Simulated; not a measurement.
**Molecular dynamics of C2H6O + H4N, charge +1**

The input (input.yaml):

```yaml
crystal:
  periodic: [false, false, false]
  atoms:
    - { symbol: "N", position_ang: [-0.230122, 0.092957, -2.126484] }
    - { symbol: H, position_ang: [-0.973976, 0.757557, -2.494719] }
    - { symbol: H, position_ang: [-0.686234, -0.864406, -2.050606] }
    - { symbol: H, position_ang: [0.289717, 0.482874, -1.043392] }
    - { symbol: H, position_ang: [0.508456, 0.01646, -2.887771] }
    - { symbol: C, position_ang: [-0.654909, -0.45032, 1.562781] }
    - { symbol: C, position_ang: [0.806512, -0.164736, 1.082469] }
    - { symbol: O, position_ang: [0.870713, 0.875058, -0.030784] }
    - { symbol: H, position_ang: [-0.610832, -1.208779, 2.371639] }
    - { symbol: H, position_ang: [-1.28333, -0.851122, 0.742071] }
    - { symbol: H, position_ang: [-1.124282, 0.467577, 1.973984] }
    - { symbol: H, position_ang: [1.292531, -1.069634, 0.644778] }
    - { symbol: H, position_ang: [1.44297, 0.226966, 1.914085] }
    - { symbol: H, position_ang: [0.352785, 1.689449, 0.342049] }
total_charge: 1
basis:
  gaussian: { orbitals: STO-3G }
hamiltonian:
  xc: blyp
  dispersion: d4
md:
  timestep: 0.25
  n_steps: 400
  ensemble: nvt_langevin
  temperature: 500.0
  initial_velocities: maxwell_boltzmann
  seed: 575841
  friction: 0.05
```

Command:

```bash
$ dft run input.yaml --threads 1 --pin off --max-ram 2048MiB --backend cpu --events-out ev --progress --plain --runs-dir out
```

It starts from a relaxed structure.

Output, in part (step lines, the closing report, with atoms numbered from 0; the dipole of an ion depends on the origin):

```
md step     0: t =     0.00 fs  T =   464.3 K  F+E_penalty+E_count = -5692.89598712 eV  E_kin = 0.840190 eV  (21 SCF iters)
md step     1: t =     0.25 fs  T =   482.7 K  F+E_penalty+E_count = -5692.88810017 eV  E_kin = 0.873602 eV  (26 SCF iters)
md step     2: t =     0.50 fs  T =   471.5 K  F+E_penalty+E_count = -5692.86455240 eV  E_kin = 0.853173 eV  (26 SCF iters)
md step     3: t =     0.75 fs  T =   439.0 K  F+E_penalty+E_count = -5692.82727373 eV  E_kin = 0.794472 eV  (26 SCF iters)
md step     4: t =     1.00 fs  T =   440.9 K  F+E_penalty+E_count = -5692.77887173 eV  E_kin = 0.797791 eV  (26 SCF iters)
md step     5: t =     1.25 fs  T =   411.1 K  F+E_penalty+E_count = -5692.72239610 eV  E_kin = 0.743942 eV  (26 SCF iters)
md step     6: t =     1.50 fs  T =   349.7 K  F+E_penalty+E_count = -5692.66338857 eV  E_kin = 0.632912 eV  (26 SCF iters)
md step     7: t =     1.75 fs  T =   317.4 K  F+E_penalty+E_count = -5692.60796368 eV  E_kin = 0.574397 eV  (26 SCF iters)
[... lines left out ...]
md step   397: t =    99.25 fs  T =   436.7 K  F+E_penalty+E_count = -5692.25921578 eV  E_kin = 0.790347 eV  (26 SCF iters)
md step   398: t =    99.50 fs  T =   421.8 K  F+E_penalty+E_count = -5692.25230081 eV  E_kin = 0.763290 eV  (23 SCF iters)
md step   399: t =    99.75 fs  T =   386.8 K  F+E_penalty+E_count = -5692.24265978 eV  E_kin = 0.699884 eV  (27 SCF iters)
md step   400: t =   100.00 fs  T =   362.8 K  F+E_penalty+E_count = -5692.23600932 eV  E_kin = 0.656510 eV  (22 SCF iters)
Total energy: -5692.23631236 eV, -209.1858261428 hartree
Atom 0 at     0.206789    -0.364528    -2.163649 Å, force     0.965234     0.008055    -1.697948 eV/Å
Atom 1 at     0.047129     0.418397    -2.886447 Å, force     0.069122    -0.252651     0.288212 eV/Å
Atom 2 at    -0.669406    -0.979951    -2.273218 Å, force     0.519127     0.061347     0.555426 eV/Å
Atom 3 at     0.619417     0.201768    -1.106103 Å, force    -0.597474     0.310697    -0.051971 eV/Å
Atom 4 at     1.056630    -0.909534    -2.586517 Å, force    -1.085921     0.264385     0.432351 eV/Å
Atom 5 at    -0.756161    -0.378312     1.484708 Å, force     0.562853    -1.153279     0.001848 eV/Å
Atom 6 at     0.745371    -0.175860     0.961483 Å, force     1.171515    -1.553375     0.382174 eV/Å
Atom 7 at     0.991186     0.827323    -0.130672 Å, force    -1.376869     1.533340    -0.113062 eV/Å
Atom 8 at    -0.610264    -0.924237     2.494719 Å, force    -0.524317     0.137298    -1.595013 eV/Å
Atom 9 at    -1.411945    -0.968691     0.703537 Å, force     1.070048     1.154814     1.751691 eV/Å
Atom 10 at    -1.192750     0.604988     1.798671 Å, force    -0.056174    -0.162703    -0.608768 eV/Å
Atom 11 at     1.257522    -1.032969     0.411160 Å, force    -1.030279    -0.379099     0.961344 eV/Å
Atom 12 at     1.463010     0.041260     1.804129 Å, force    -0.508763     0.458889    -0.061499 eV/Å
Atom 13 at     0.249015     1.566726     0.030470 Å, force     0.821899    -0.427718    -0.244785 eV/Å
Dipole moment:    -0.156780    -0.003205    -0.982283 e Å
```

The steps, from the saved trajectory:

```json
{"time (fs)": "0", "T (K)": "464", "potential energy less start (eV)": "0.000"}
{"time (fs)": "3.25", "T (K)": "251", "potential energy less start (eV)": "0.459"}
{"time (fs)": "6.5", "T (K)": "253", "potential energy less start (eV)": "0.457"}
{"time (fs)": "9.75", "T (K)": "402", "potential energy less start (eV)": "0.279"}
{"time (fs)": "13", "T (K)": "430", "potential energy less start (eV)": "0.393"}
{"time (fs)": "16.25", "T (K)": "344", "potential energy less start (eV)": "0.620"}
{"time (fs)": "19.5", "T (K)": "468", "potential energy less start (eV)": "0.509"}
{"time (fs)": "22.75", "T (K)": "434", "potential energy less start (eV)": "0.765"}
{"time (fs)": "26", "T (K)": "342", "potential energy less start (eV)": "0.815"}
{"time (fs)": "29.25", "T (K)": "660", "potential energy less start (eV)": "0.640"}
{"time (fs)": "32.5", "T (K)": "764", "potential energy less start (eV)": "0.520"}
{"time (fs)": "35.75", "T (K)": "371", "potential energy less start (eV)": "1.139"}
{"time (fs)": "39", "T (K)": "528", "potential energy less start (eV)": "0.988"}
{"time (fs)": "42.25", "T (K)": "719", "potential energy less start (eV)": "0.607"}
{"time (fs)": "45.5", "T (K)": "666", "potential energy less start (eV)": "0.564"}
{"time (fs)": "48.75", "T (K)": "385", "potential energy less start (eV)": "1.008"}
{"time (fs)": "52", "T (K)": "475", "potential energy less start (eV)": "1.080"}
{"time (fs)": "55.25", "T (K)": "641", "potential energy less start (eV)": "0.785"}
{"time (fs)": "58.5", "T (K)": "477", "potential energy less start (eV)": "0.887"}
{"time (fs)": "61.75", "T (K)": "428", "potential energy less start (eV)": "0.772"}
{"time (fs)": "65", "T (K)": "750", "potential energy less start (eV)": "0.478"}
{"time (fs)": "68.25", "T (K)": "440", "potential energy less start (eV)": "0.871"}
{"time (fs)": "71.5", "T (K)": "457", "potential energy less start (eV)": "0.763"}
{"time (fs)": "74.75", "T (K)": "340", "potential energy less start (eV)": "0.794"}
{"time (fs)": "78", "T (K)": "414", "potential energy less start (eV)": "0.704"}
{"time (fs)": "81.25", "T (K)": "525", "potential energy less start (eV)": "0.587"}
{"time (fs)": "84.5", "T (K)": "581", "potential energy less start (eV)": "0.620"}
{"time (fs)": "87.75", "T (K)": "440", "potential energy less start (eV)": "0.889"}
{"time (fs)": "91", "T (K)": "496", "potential energy less start (eV)": "0.789"}
{"time (fs)": "94.25", "T (K)": "586", "potential energy less start (eV)": "0.472"}
{"time (fs)": "97.5", "T (K)": "427", "potential energy less start (eV)": "0.712"}
```

The run went to its last step. A run of 0.1 ps of so small a system gives no equilibrium averages. Limits of this set-up: minimal basis.

The same pairs are bonded in the first frame and the last. Pairs count as bonded within 1.25 times the sum of covalent radii (0.12 Å more for H–H).

Last frame:

```xyz
14
Properties=species:S:1:pos:R:3
N 0.207 -0.364 -2.164
H 0.047 0.418 -2.886
H -0.669 -0.980 -2.273
H 0.619 0.202 -1.106
H 1.057 -0.909 -2.587
C -0.756 -0.378 1.485
C 0.745 -0.176 0.962
O 0.991 0.827 -0.131
H -0.610 -0.924 2.495
H -1.412 -0.969 0.704
H -1.193 0.605 1.799
H 1.258 -1.033 0.411
H 1.463 0.041 1.804
H 0.249 1.567 0.030
```

Time of the run: 6.5 min on 1 thread of Intel(R) Xeon(R) 6975P-C (Granite Rapids) (shared host), peak memory 0.1 GiB.
